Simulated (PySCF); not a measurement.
Species: C5H3Cl.
SMILES with atom numbers: `[CH:1]#[C:2][C@H:3]1[CH:4]=[C:5]1[Cl:6]` (hydrogens: H7 on C1; H8 on C3; H9 on C4)

Computed by this run: PBE0-D3(BJ)/def2-SVP geometry optimisation, gas phase (PySCF 2.14.0); density fitting, grid level 1; the optimiser is geomeTRIC in internal coordinates, started from a GFN2-xTB structure with every atom displaced at random (about 0.01 Å).

Geometry at step 1:
```
atom  x, y, z in Å
C1      2.2819   -0.0074    0.4367
C2      1.1684   -0.1671   -0.0054
C3     -0.1596   -0.0401   -0.5713
C4     -1.3724   -0.7256    0.0467
C5     -1.2714    0.5497    0.2294
Cl6    -1.8507    1.9783    0.8896
H7      3.2762   -0.0635    0.8575
H8     -0.1393    0.1336   -1.6608
H9     -1.8733   -1.6780    0.1689
```

**Question.** What forces act on the atoms?

**Answer.** 
```tsv
atom	Fx (eV/Å)	Fy (eV/Å)	Fz (eV/Å)
C1	0.860	-0.563	0.417
C2	-0.582	0.628	-0.258
C3	0.041	-0.149	-0.050
C4	-0.033	-0.026	-0.067
C5	0.012	0.001	-0.011
Cl6	-0.020	0.079	0.034
H7	-0.210	0.172	-0.120
H8	-0.056	-0.049	0.025
H9	-0.013	-0.093	0.029
```

The largest, 1.11 eV/Å, acts on C1; the rms over all components is 0.284 eV/Å. The forces sum to zero within rounding, as they must for an isolated molecule in no field.

**Question.** Give the force on C1 in Eh/bohr and in nN.

**Answer.** 1.110 eV/Å ÷ 51.422 = 0.02158 Eh/bohr, and 1.110 eV/Å × 1.602 = 1.78 nN.

**Question.** How far is this geometry from the end of the optimisation?

**Answer.** 0.065 eV above it, and 0.093 Å rms away after alignment. The bonds farthest from their final lengths, with half the difference of the two atoms' forces along the bond (positive lengthens):

```json
{"bond": "C1–H7", "now (Å)": "1.081", "final (Å)": "1.074", "force along bond (eV/Å)": "-0.62"}
{"bond": "C5–Cl6", "now (Å)": "1.677", "final (Å)": "1.681", "force along bond (eV/Å)": "+0.05"}
{"bond": "C1≡C2", "now (Å)": "1.209", "final (Å)": "1.212", "force along bond (eV/Å)": "+0.71"}
{"bond": "C3–C4", "now (Å)": "1.524", "final (Å)": "1.527", "force along bond (eV/Å)": "0.00"}
{"bond": "C4–H9", "now (Å)": "1.083", "final (Å)": "1.085", "force along bond (eV/Å)": "+0.03"}
```

The angle farthest from its final value is C1–C2–C3, 167.3° against 179.5°.

What follows is the cost of the whole optimisation. Time: 29 s; peak memory 0.42 GiB. Hardware: one thread, Arm Neoverse V1 (aarch64), shared host with 32 logical CPUs at a one-minute load of 20.
